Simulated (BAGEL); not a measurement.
**C6H12 (2-ethyl-1-butene): HF/3-21G (density fitting with cc-pvqz-jkfit)**

What is the vertical ionisation energy of C6H12 (2-ethyl-1-butene) at HF/3-21G (density fitting with cc-pvqz-jkfit)? 

Program for the calculation: BAGEL 1.2.2.

**1. Starting point**

The species is C6H12 (18 atoms), meant as a singlet with charge 0. SMILES: `C=C(CC)CC`. The coordinates come from a PBE0-D4/def2-TZVP relaxation. This is one conformer, not always the lowest.

Some bond lengths: C1–C2 1.330 Å, C2–C3 1.503 Å, C3–C4 1.525 Å, C2–C5 1.503 Å, C5–C6 1.524 Å, C1–H7 1.085 Å, C1–H8 1.085 Å, C3–H9 1.093 Å, C3–H10 1.097 Å, C4–H11 1.093 Å, C4–H12 1.092 Å, C4–H13 1.092 Å, C5–H14 1.093 Å, C5–H15 1.097 Å, C6–H16 1.092 Å, C6–H17 1.092 Å. Some angles: C1–C2–C3 121.2°, C1–C2–C5 121.2°, C3–C2–C5 117.6°, C2–C3–C4 113.8°, C2–C5–C6 113.8°, C2–C1–H7 121.5°, C2–C1–H8 121.5°, C2–C3–H9 108.7°, C2–C3–H10 109.2°, C4–C3–H9 109.7°.

**2. A single-point energy at HF/3-21G (density fitting with cc-pvqz-jkfit)**

The input, calc.json:

```json
{ "bagel" : [

{
  "title" : "molecule",
  "basis" : "3-21g",
  "df_basis" : "cc-pvqz-jkfit",
  "angstrom" : true,
  "geometry" : [
    { "atom" : "C", "xyz" : [   -0.985500,   -1.617230,   -0.997690 ] },
    { "atom" : "C", "xyz" : [   -0.373120,   -0.612640,   -0.378080 ] },
    { "atom" : "C", "xyz" : [    0.711470,   -0.865590,    0.630670 ] },
    { "atom" : "C", "xyz" : [    2.040270,   -0.203560,    0.284060 ] },
    { "atom" : "C", "xyz" : [   -0.740890,    0.816510,   -0.661180 ] },
    { "atom" : "C", "xyz" : [   -1.195750,    1.590000,    0.571250 ] },
    { "atom" : "H", "xyz" : [   -0.720980,   -2.650660,   -0.799700 ] },
    { "atom" : "H", "xyz" : [   -1.772370,   -1.439930,   -1.723330 ] },
    { "atom" : "H", "xyz" : [    0.852970,   -1.944820,    0.731190 ] },
    { "atom" : "H", "xyz" : [    0.382070,   -0.506690,    1.613140 ] },
    { "atom" : "H", "xyz" : [    2.396350,   -0.532200,   -0.695420 ] },
    { "atom" : "H", "xyz" : [    2.803140,   -0.457610,    1.023180 ] },
    { "atom" : "H", "xyz" : [    1.957070,    0.885500,    0.260160 ] },
    { "atom" : "H", "xyz" : [   -1.529390,    0.832990,   -1.418060 ] },
    { "atom" : "H", "xyz" : [    0.120540,    1.330320,   -1.104440 ] },
    { "atom" : "H", "xyz" : [   -1.494170,    2.605530,    0.302040 ] },
    { "atom" : "H", "xyz" : [   -0.401200,    1.668760,    1.316920 ] },
    { "atom" : "H", "xyz" : [   -2.050510,    1.101310,    1.045300 ] }
  ]
},
{
  "title" : "hf"
},
{
  "title" : "print",
  "file" : "orbitals.molden",
  "orbitals" : true
}

]}
```

Started as:

```sh
$ BAGEL_NUM_THREADS=1 BAGEL calc.json > calc.out
```

Log:

```text
* using 1 threads per process

  ===============================================================
  ===============================================================

  *** Geometry ***

  { "atom" : "C", "xyz" : [     -1.862325,     -3.056122,     -1.885361 ] },
  { "atom" : "C", "xyz" : [     -0.705095,     -1.157722,     -0.714468 ] },
  { "atom" : "C", "xyz" : [      1.344483,     -1.635728,      1.191794 ] },
  { "atom" : "C", "xyz" : [      3.855552,     -0.384673,      0.536796 ] },
  { "atom" : "C", "xyz" : [     -1.400079,      1.542980,     -1.249449 ] },
  { "atom" : "C", "xyz" : [     -2.259640,      3.004665,      1.079506 ] },
  { "atom" : "H", "xyz" : [     -1.362455,     -5.009021,     -1.511214 ] },
  { "atom" : "H", "xyz" : [     -3.349294,     -2.721073,     -3.256622 ] },
  { "atom" : "H", "xyz" : [      1.611880,     -3.675177,      1.381749 ] },
  { "atom" : "H", "xyz" : [      0.722008,     -0.957505,      3.048393 ] },
  { "atom" : "H", "xyz" : [      4.528445,     -1.005712,     -1.314153 ] },
  { "atom" : "H", "xyz" : [      5.297167,     -0.864758,      1.933530 ] },
  { "atom" : "H", "xyz" : [      3.698326,      1.673352,      0.491631 ] },
  { "atom" : "H", "xyz" : [     -2.890128,      1.574123,     -2.679745 ] },
  { "atom" : "H", "xyz" : [      0.227788,      2.513940,     -2.087089 ] },
  { "atom" : "H", "xyz" : [     -2.823572,      4.923738,      0.570773 ] },
  { "atom" : "H", "xyz" : [     -0.758158,      3.153499,      2.488618 ] },
  { "atom" : "H", "xyz" : [     -3.874902,      2.081174,      1.975331 ] },

  Number of auxiliary basis functions:     1248

  Since a DF basis is specified, we compute 2- and 3-index integrals:
    o Being stored without compression. Storage requirement is 0.061 GB

  Number of basis functions:       78
  Number of electrons      :       48

    * METHOD: MOLECULE                             5.39

  *** RHF ***

  === Nuclear Repulsion ===
   241.6041409712

      * DIIS with orbital gradients will be used.

  === RHF iteration (3-21g) ===
      0       -232.76672700          0.01480640           0.57
      1       -232.87166688          0.00362168           0.58
      2       -232.88022555          0.00129456           0.58
      3       -232.88109815          0.00013788           0.56
      4       -232.88111279          0.00006594           0.55
      5       -232.88111583          0.00001228           0.53
      6       -232.88111605          0.00000598           0.55
      7       -232.88111610          0.00000234           0.58
      8       -232.88111610          0.00000033           0.55
      9       -232.88111610          0.00000009           0.56
     10       -232.88111610          0.00000003           0.56
     11       -232.88111610          0.00000001           0.52
     12       -232.88111610          0.00000000           0.56
    * SCF iteration converged.

    * Permanent dipole moment:
           (   -0.086429,    -0.142005,    -0.087859) a.u.

    * METHOD: HF                                   8.52

    * METHOD: PRINT                                0.05

  ===============================================================
```

Run time: 15 s. Hardware: 1 thread of AMD EPYC, shared host; peak memory 0.27 GiB.

**3. The doublet cation at the same level**

The input, job.json:

```json
{ "bagel": [

{
  "title": "molecule",
  "basis": "3-21g",
  "df_basis": "cc-pvqz-jkfit",
  "angstrom": "true",
  "geometry": [
    { "atom": "C", "xyz": [   -0.985500,   -1.617230,   -0.997690 ] },
    { "atom": "C", "xyz": [   -0.373120,   -0.612640,   -0.378080 ] },
    { "atom": "C", "xyz": [    0.711470,   -0.865590,    0.630670 ] },
    { "atom": "C", "xyz": [    2.040270,   -0.203560,    0.284060 ] },
    { "atom": "C", "xyz": [   -0.740890,    0.816510,   -0.661180 ] },
    { "atom": "C", "xyz": [   -1.195750,    1.590000,    0.571250 ] },
    { "atom": "H", "xyz": [   -0.720980,   -2.650660,   -0.799700 ] },
    { "atom": "H", "xyz": [   -1.772370,   -1.439930,   -1.723330 ] },
    { "atom": "H", "xyz": [    0.852970,   -1.944820,    0.731190 ] },
    { "atom": "H", "xyz": [    0.382070,   -0.506690,    1.613140 ] },
    { "atom": "H", "xyz": [    2.396350,   -0.532200,   -0.695420 ] },
    { "atom": "H", "xyz": [    2.803140,   -0.457610,    1.023180 ] },
    { "atom": "H", "xyz": [    1.957070,    0.885500,    0.260160 ] },
    { "atom": "H", "xyz": [   -1.529390,    0.832990,   -1.418060 ] },
    { "atom": "H", "xyz": [    0.120540,    1.330320,   -1.104440 ] },
    { "atom": "H", "xyz": [   -1.494170,    2.605530,    0.302040 ] },
    { "atom": "H", "xyz": [   -0.401200,    1.668760,    1.316920 ] },
    { "atom": "H", "xyz": [   -2.050510,    1.101310,    1.045300 ] }
  ]
},
{
  "title": "uhf",
  "charge": 1,
  "nopen": 1
},
{
  "title": "print",
  "file": "orbitals.molden",
  "orbitals": "true"
}

]}
```

Started as:

```sh
$ BAGEL_NUM_THREADS=1 BAGEL job.json > job.out
```

Log:

```text
* using 1 threads per process

  ===============================================================
  ===============================================================

  *** Geometry ***

  { "atom" : "C", "xyz" : [     -1.862325,     -3.056122,     -1.885361 ] },
  { "atom" : "C", "xyz" : [     -0.705095,     -1.157722,     -0.714468 ] },
  { "atom" : "C", "xyz" : [      1.344483,     -1.635728,      1.191794 ] },
  { "atom" : "C", "xyz" : [      3.855552,     -0.384673,      0.536796 ] },
  { "atom" : "C", "xyz" : [     -1.400079,      1.542980,     -1.249449 ] },
  { "atom" : "C", "xyz" : [     -2.259640,      3.004665,      1.079506 ] },
  { "atom" : "H", "xyz" : [     -1.362455,     -5.009021,     -1.511214 ] },
  { "atom" : "H", "xyz" : [     -3.349294,     -2.721073,     -3.256622 ] },
  { "atom" : "H", "xyz" : [      1.611880,     -3.675177,      1.381749 ] },
  { "atom" : "H", "xyz" : [      0.722008,     -0.957505,      3.048393 ] },
  { "atom" : "H", "xyz" : [      4.528445,     -1.005712,     -1.314153 ] },
  { "atom" : "H", "xyz" : [      5.297167,     -0.864758,      1.933530 ] },
  { "atom" : "H", "xyz" : [      3.698326,      1.673352,      0.491631 ] },
  { "atom" : "H", "xyz" : [     -2.890128,      1.574123,     -2.679745 ] },
  { "atom" : "H", "xyz" : [      0.227788,      2.513940,     -2.087089 ] },
  { "atom" : "H", "xyz" : [     -2.823572,      4.923738,      0.570773 ] },
  { "atom" : "H", "xyz" : [     -0.758158,      3.153499,      2.488618 ] },
  { "atom" : "H", "xyz" : [     -3.874902,      2.081174,      1.975331 ] },

  Number of auxiliary basis functions:     1248

  Since a DF basis is specified, we compute 2- and 3-index integrals:
    o Being stored without compression. Storage requirement is 0.061 GB

  Number of basis functions:       78
  Number of electrons      :       48

    * METHOD: MOLECULE                             5.22

  *** Open-shell HF ***

  === Nuclear Repulsion ===
   241.6041409712

      * DIIS with orbital gradients will be used.

  === UHF iteration (3-21g) ===
      0       -232.47338930          0.02685675           1.02
      1       -232.57664612          0.00770080           1.26
      2       -232.58727665          0.00355669           1.31
      3       -232.58939808          0.00112747           1.36
      4       -232.59011711          0.00038999           1.39
      5       -232.59026654          0.00008472           1.35
      6       -232.59027606          0.00005157           1.20
      7       -232.59027929          0.00002949           1.20
      8       -232.59028131          0.00000886           1.16
      9       -232.59028147          0.00000313           1.14
     10       -232.59028150          0.00000140           1.17
     11       -232.59028150          0.00000067           1.19
     12       -232.59028151          0.00000035           1.02
     13       -232.59028151          0.00000018           1.02
     14       -232.59028151          0.00000009           1.02
     15       -232.59028151          0.00000005           1.01
     16       -232.59028151          0.00000002           1.01
     17       -232.59028151          0.00000001           1.01
     18       -232.59028151          0.00000001           1.02
    * SCF iteration converged.

    * S^2 (UHF) is 0.7548

    * Permanent dipole moment:
           (    0.579904,     0.951494,     0.586724) a.u.

    * METHOD: UHF                                 23.06

    * METHOD: PRINT                                0.04

  ===============================================================
```

Run time: 29 s. Hardware: 1 thread of AMD EPYC, shared host; peak memory 0.27 GiB.

**4. What came out**

At HF/3-21G (density fitting with cc-pvqz-jkfit):

```
                                          quantity          value
                       singlet C6H12: total energy  -232.88112 Eh
                      singlet C6H12: dipole moment         0.48 D
                        singlet C6H12: HOMO energy       -9.33 eV
                        singlet C6H12: LUMO energy        5.22 eV
                      singlet C6H12: HOMO–LUMO gap       14.56 eV
                      doublet cation: total energy  -232.59028 Eh
                              doublet cation: ⟨S²⟩          0.755
vertical ionisation energy (to the doublet cation)       7.914 eV
```

In words: Removing an electron at fixed nuclei costs 7.91 eV (183 kcal/mol). −ε(HOMO) before ionisation, 9.33 eV, is 1.42 eV above this ionisation energy.
